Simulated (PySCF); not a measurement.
A molecule has these computed properties:

| Property | Value |
|---|---|
| mean static polarisability (PBE/def2-TZVPD, PySCF; gas phase, geometry PBE0-D3(BJ)/def2-TZVPD) | 8.49 bohr³ |
| highest occupied level (HF/def2-TZVPD, PySCF; gas phase, geometry PBE0-D3(BJ)/def2-TZVPD) | -26.48 eV |
| orbital gap (r2SCAN/def2-TZVPD, PySCF; gas phase, geometry PBE0-D3(BJ)/def2-TZVPD) | 6.99 eV |
| orbital gap (PBE/def2-TZVPD, PySCF; gas phase, geometry PBE0-D3(BJ)/def2-TZVPD) | 6.19 eV |
| highest occupied level (PBE/def2-TZVPD, PySCF; gas phase, geometry PBE0-D3(BJ)/def2-TZVPD) | -20.11 eV |
| mean static polarisability (r2SCAN/def2-TZVPD, PySCF; gas phase, geometry PBE0-D3(BJ)/def2-TZVPD) | 8.32 bohr³ |
| highest occupied level (r2SCAN/def2-TZVPD, PySCF; gas phase, geometry PBE0-D3(BJ)/def2-TZVPD) | -20.59 eV |
| mean static polarisability (HF/def2-TZVPD, PySCF; gas phase, geometry PBE0-D3(BJ)/def2-TZVPD) | 7.95 bohr³ |
| orbital gap (HF/def2-TZVPD, PySCF; gas phase, geometry PBE0-D3(BJ)/def2-TZVPD) | 19.06 eV |

Task: Identify it.
(A) CHCl (SMILES [CH]Cl)
(B) F2Sc+ (SMILES [F][Sc+][F])
(C) CHF3 (SMILES FC(F)F)
(D) CF+ (SMILES [C+]F)

Result: D, the singlet cation CF+ (SMILES [C+]F). The others differ: CHCl (SMILES [CH]Cl) has orbital gap 1.70 eV (r2SCAN/def2-TZVPD, PySCF; gas phase, geometry ωB97X-D3(BJ)/def2-TZVPD) and mean static polarisability 29.0 bohr³ (r2SCAN/def2-TZVPD, PySCF; gas phase, geometry ωB97X-D3(BJ)/def2-TZVPD); F2Sc+ (SMILES [F][Sc+][F]) has mean static polarisability 20.0 bohr³ (PBE/def2-TZVPD, PySCF; gas phase, geometry PBE0-D3(BJ)/def2-TZVP) and highest occupied level -15.57 eV (PBE/def2-TZVPD, PySCF; gas phase, geometry PBE0-D3(BJ)/def2-TZVP); CHF3 (SMILES FC(F)F) has mean static polarisability 20.1 bohr³ (PBE/def2-TZVPD, PySCF; gas phase, geometry B3LYP-D3(BJ)/def2-TZVP) and highest occupied level -9.55 eV (PBE/def2-TZVPD, PySCF; gas phase, geometry B3LYP-D3(BJ)/def2-TZVP).
